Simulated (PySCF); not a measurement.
All values below come from B3LYP-D3(BJ)/def2-TZVP run with PySCF. All species are isolated molecules in the gas phase. B3LYP has the VWN-RPA correlation part, as in Gaussian. 

Reference species (SMILES): `CC#CC` (neutral, multiplicity 1).

The HOMO is -6.91 eV.

Changed species: `C#CCC`.

Question: Predict the effect on the HOMO.

Answer: the HOMO drops by 0.53 eV, to -7.44 eV.
